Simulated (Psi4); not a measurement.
# PO (Phosphorus monoxide) at UBHLYP/cc-pVTZ

Aim: the vertical ionisation energy of PO (Phosphorus monoxide) at UBHLYP/cc-pVTZ, from 2 runs. 

The calculation is run with Psi4 1.11.

1 further run of the same task is left out (it didn't finish).

### 1 The molecule

The species is PO (2 atoms), meant as a doublet with charge 0. SMILES: `O=[P]`. The shape is that of a PBE0-D4/def2-TZVP optimisation.

Bond lengths: O1–P2 1.474 Å.

### 2 Energy and gradient at UBHLYP/cc-pVTZ

Input file calc.in:

```
memory 2200 MB

molecule {
  0 2
  O      0.000000     0.000000    -0.009450
  P      0.000000     0.000000     1.464540
  symmetry c1
  no_reorient
  no_com
}

set {
  basis                cc-pVTZ
  reference            uks
  puream               true
  e_convergence        1e-09
  d_convergence        1e-08
  scf_type             pk
  dft_radial_points    99
  dft_spherical_points 590
  maxiter              100
}

e_tot, wfn = gradient("bhhlyp", return_wfn=True)
oeprop(wfn, "MULLIKEN_CHARGES", "WIBERG_LOWDIN_INDICES", "LOWDIN_CHARGES")
```

On the command line:

```
$ psi4 -i calc.in -o calc.out -n 1
```

calc.out:

```text
[...]
  Running in c1 symmetry.
[...]
  Nuclear repulsion =   43.081204947387704
[...]
  Multiplicity = 2
[...]
  Nalpha       = 12
  Nbeta        = 11
[...]
    Number of basis functions: 64
[...]
   @UKS iter   1:  -416.39095976374045   -3.88692e-01   9.82336e-03 ADIIS/DIIS
[...]
   @UKS iter  13:  -416.54341127170096   -1.00044e-11   7.98954e-09 DIIS
[...]
   @S^2 Observed:                7.582948385E-01
[...]
    Orbital Energies [Eh]
    ---------------------
    Alpha Occupied:
       1A    -78.260444     2A    -19.714303     3A     -6.983183
       4A     -5.046496     5A     -5.044892     6A     -5.039939
       7A     -1.162103     8A     -0.642835     9A     -0.490595
      10A     -0.460937    11A     -0.451975    12A     -0.254561
    Alpha Virtual:
      13A     -0.079485    14A      0.071710    15A      0.262801
      16A      0.293175    17A      0.299173    18A      0.304909
      19A      0.306434    20A      0.345986    21A      0.423821
      22A      0.437663    23A      0.578927    24A      0.721333
      25A      0.725956    26A      0.802268    27A      1.252449
[...]
  @UKS Final Energy:  -416.54341127170096
   => Energetics <=
    Nuclear Repulsion Energy =             43.0812049473877039
    One-Electron Energy =                -660.8730332087948227
    Two-Electron Energy =                 217.5968584203934029
    DFT Exchange-Correlation Energy =     -16.3484414306872807
    Empirical Dispersion Energy =           0.0000000000000000
    VV10 Nonlocal Energy =                  0.0000000000000000
    Total Energy =                       -416.5434112717009612
[...]
 Multipole Moments:
 ------------------------------------------------------------------------------------
     Multipole            Electronic (a.u.)      Nuclear  (a.u.)        Total (a.u.)
 ------------------------------------------------------------------------------------
 L = 1.  Multiply by 2.5417464519 to convert [e a0] to [Debye]
 Dipole X            :         -0.0000000            0.0000000           -0.0000000
 Dipole Y            :          0.0000000            0.0000000            0.0000000
 Dipole Z            :        -40.4774650           41.3708292            0.8933642
 Magnitude           :                                                    0.8933642
[...]
  -Total Gradient:
     Atom            X                  Y                   Z
    ------   -----------------  -----------------  -----------------
       1        0.000000000000    -0.000000000000    -0.012479015166
       2       -0.000000000000    -0.000000000000     0.012478994562
[...]
  Mulliken Charges: (a.u.)
   Center  Symbol    Alpha    Beta     Spin     Total
       1     O     4.29915  4.07913  0.22002 -0.37828
       2     P     7.70085  6.92087  0.77998  0.37828
   Total alpha = 12.00000, Total beta = 11.00000, Total charge =  0.00000
  Lowdin Charges: (a.u.)
   Center  Symbol    Alpha    Beta     Spin     Total
       1     O     4.17016  3.95233  0.21783 -0.12250
       2     P     7.82984  7.04767  0.78217  0.12250
  Total alpha = 12.00000, Total beta = 11.00000, Total charge =  0.00000
[...]
```

Run time: 9.6 s. Hardware: 1 thread of Intel Xeon 6975P-C (Granite Rapids), shared host; peak memory 0.63 GiB.

### 3 The singlet cation: the energy at BHLYP/cc-pVTZ

Input file op.py:

```python
import psi4

psi4.set_memory(2200000000)
psi4.set_num_threads(1)
psi4.set_output_file('psi4.out', False)

mol = psi4.geometry("""
1 1
O      0.000000     0.000000    -0.009450
P      0.000000     0.000000     1.464540
symmetry c1
""")

psi4.set_options({
    'basis': 'cc-pVTZ',
    'reference': 'rks',
    'puream': True,
    'e_convergence': 1e-09,
    'd_convergence': 1e-08,
    'scf_type': 'pk',
    'dft_radial_points': 99,
    'dft_spherical_points': 590,
})

e_tot, wfn = psi4.energy('bhhlyp', return_wfn=True)
psi4.oeprop(wfn, 'LOWDIN_CHARGES', 'QUADRUPOLE', 'WIBERG_LOWDIN_INDICES')
print('E =', round(e_tot, 9))
for k, v in sorted(psi4.core.scalar_variables().items()):
    print(f'{k:45s} {v:18.10f}')
```

On the command line:

```
$ python op.py
```

psi4.out:

```text
[...]
  Running in c1 symmetry.
[...]
  Nuclear repulsion =   43.081204947387704
[...]
  Multiplicity = 1
[...]
  Nalpha       = 11
  Nbeta        = 11
[...]
    Number of basis functions: 64
[...]
   @RKS iter   1:  -416.06730419106833   -6.50364e-02   9.33504e-03 ADIIS/DIIS
[...]
   @RKS iter  10:  -416.22486952588974   -6.30962e-12   3.58880e-09 DIIS
[...]
    Orbital Energies [Eh]
    ---------------------
    Doubly Occupied:
       1A    -78.650852     2A    -20.063425     3A     -7.365176
       4A     -5.425696     5A     -5.425696     6A     -5.420509
       7A     -1.480553     8A     -0.949828     9A     -0.772697
      10A     -0.765036    11A     -0.765036
[...]
  @RKS Final Energy:  -416.22486952588974
   => Energetics <=
    Nuclear Repulsion Energy =             43.0812049473877039
    One-Electron Energy =                -652.8601582853718810
    Two-Electron Energy =                 209.7144916391934544
    DFT Exchange-Correlation Energy =     -16.1604078270990428
    Empirical Dispersion Energy =           0.0000000000000000
    VV10 Nonlocal Energy =                  0.0000000000000000
    Total Energy =                       -416.2248695258897442
[...]
 Multipole Moments:
 ------------------------------------------------------------------------------------
     Multipole            Electronic (a.u.)      Nuclear  (a.u.)        Total (a.u.)
 ------------------------------------------------------------------------------------
 L = 1.  Multiply by 2.5417464519 to convert [e a0] to [Debye]
 Dipole X            :         -0.0000000            0.0000000           -0.0000000
 Dipole Y            :          0.0000000            0.0000000            0.0000000
 Dipole Z            :          1.9573832           -0.4665088            1.4908744
 Magnitude           :                                                    1.4908744
 L = 2.  Multiply by 1.3450342976 to convert [e a0^2] to [Debye ang]
 Quadrupole XX       :         -9.8372703            0.0000000           -9.8372703
 Quadrupole XY       :         -0.0000000            0.0000000           -0.0000000
[...]
```

Standard output:

```text
E = -416.224869526
CURRENT ENERGY                                   -416.2248695259
CURRENT REFERENCE ENERGY                         -416.2248695259
DD SOLVATION ENERGY                                 0.0000000000
DFT FUNCTIONAL TOTAL ENERGY                      -416.2248695259
DFT TOTAL ENERGY                                 -416.2248695259
DFT VV10 ENERGY                                     0.0000000000
DFT XC ENERGY                                     -16.1604078271
GRID ELECTRONS ALPHA                               10.9999999963
GRID ELECTRONS BETA                                10.9999999963
GRID ELECTRONS TOTAL                               21.9999999927
NUCLEAR REPULSION ENERGY                           43.0812049474
ONE-ELECTRON ENERGY                              -652.8601582854
PCM POLARIZATION ENERGY                             0.0000000000
PE ENERGY                                           0.0000000000
SCF ITERATION ENERGY                             -416.2248695259
SCF ITERATIONS                                     10.0000000000
SCF TOTAL ENERGY                                 -416.2248695259
TWO-ELECTRON ENERGY                               209.7144916392
XC GRID RADIAL POINTS                              99.0000000000
XC GRID SPHERICAL POINTS                          590.0000000000
XC GRID TOTAL POINTS                           110103.0000000000
```

It took 4.8 s on 1 thread of Intel Xeon 6975P-C (Granite Rapids), shared host; peak memory 0.63 GiB.

### 4 What came out

At UBHLYP/cc-pVTZ:

```
                                          quantity          value
                          doublet PO: total energy  -416.54341 Eh
                         doublet PO: dipole moment         2.27 D
    doublet PO: HOMO energy (highest over α and β)       -6.93 eV
     doublet PO: LUMO energy (lowest over α and β)       -2.16 eV
                                  doublet PO: ⟨S²⟩          0.758
              doublet PO: largest force on an atom     0.642 eV/Å
                      singlet cation: total energy  -416.22487 Eh
                       singlet cation: HOMO energy      -20.82 eV
                       singlet cation: LUMO energy      -10.39 eV
                     singlet cation: HOMO–LUMO gap       10.43 eV
vertical ionisation energy (to the singlet cation)       8.668 eV
```

What this shows: The vertical ionisation energy comes to 8.67 eV (836 kJ/mol). The largest force (doublet PO) is 0.64 eV/Å: the shape isn't a stationary point for this species at this level. 
